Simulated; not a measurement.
**What a trial cell of SrTl2 relaxes into**

Computed with DFT PBE, scalar-relativistic, plane waves, PAW. Cutoff 420 eV, Γ-centred k mesh, Gaussian smearing, no spin polarisation in the final step.

SrTl2 was placed on the AlB2 structure type (P6/mmm, No. 191), with Sr in place of Al, Tl in place of B, at a guessed volume.

```xyz
3
Lattice="4.5622 0.0000 0.0000 -2.2811 3.9510 0.0000 0.0000 0.0000 4.9260" Properties=species:S:1:pos:R:3 pbc="T T T"
Sr    0.0000    0.0000    0.0000
Tl    0.0000    2.6340    2.4630
Tl    2.2811    1.3170    2.4630
```

Cell and atoms relax at zero pressure; the relaxation can't lower the symmetry of the start. After a coarse first stage the cell is made exact in the group found at 0.06 Å.

Energies over the elements count from the elements' standard structures at the same level, with no empirical corrections.

Problem. What does it relax into?

Solution. It keeps P6/mmm (No. 191), but not the shape of the type it started on. Conventional cell: a = 5.432 Å, c = 3.880 Å. Around Sr lie 12 Tl at 3.69 Å and 2 Sr at 3.88 Å; around Tl lie 3 Tl at 3.14 Å, 6 Sr at 3.69 Å and 2 Tl at 3.88 Å.

Space group P6/mmm (No. 191). a = 5.432 Å, b = 5.432 Å, c = 3.880 Å, α = 90.00°, β = 90.00°, γ = 120.00°
| atom | site | symmetry | x | y | z |
| --- | --- | --- | --- | --- | --- |
| Sr | 1a | 6/mmm | 0.0000 | 0.0000 | 0.0000 |
| Tl | 2d | -6m2 | 0.3333 | 0.6667 | 0.5000 |

Problem. What are its volume, energy, density and gap?

Solution. The volume per atom is 33.05 Å³, the density is 8.31 g/cm³ and the energy over the elements is -0.29 eV/atom. The gap on the 12×12×12 mesh is 0 eV (a metal).

The final run used a 12×12×12 mesh on its 3-atom cell and 0.10 eV smearing. For metals, differences of a few meV/atom aren't resolved. Spin–orbit coupling is left out. A structure relaxed within its symmetry needn't be a true minimum.

Cost: 3 runs of about 2.9 core-minutes in all, on Intel Xeon Platinum 8259CL (Skylake/Cascade Lake) (shared hosts).